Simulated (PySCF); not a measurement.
## Relatives of methoxyethene: proton affinities (298 K, kJ/mol) at the best site tried

These are calculated values, ωB97X-D3(BJ)/def2-TZVP in PySCF (grid level 2) at geometries from PBE0-D3(BJ)/def2-SVP. Enthalpies at 298.15 K use unscaled PBE0-D3(BJ)/def2-SVP harmonic frequencies.

Starting point: methoxyethene, `C=COC` (C3H6O), 865 (`C/C=[O+]\C`).

```tsv
molecule	value	change	site or products
methyl formate, COC=O (C2H4O2)	792	-73	COC=[OH+]
methyl acrylate, C=CC(=O)OC (C4H6O2)	836	-29	C=CC(=[OH+])OC
vinyl acetate, C=COC(C)=O (C4H6O2)	844	-21	C/C=[O+]/C(C)=O
```

Gas phase, one low conformer a species, no spin-orbit coupling; the best conformer of a species may have been missed, which can turn small differences round.

**Question.** How does the value change on going from the starting point to ethyl vinyl ether, `C=COCC` (C4H8O)?

**Answer.** It rises by 15 to 880 (`C/C=[O+]\CC`).

Cost: 5 timed runs behind this (inputs of 8 to 13 atoms) took 2.6 to 14 min of wall time each (median 9 min), on one thread of various AMD EPYC, Arm Neoverse and Intel Xeon processors. The hosts were shared with other jobs.
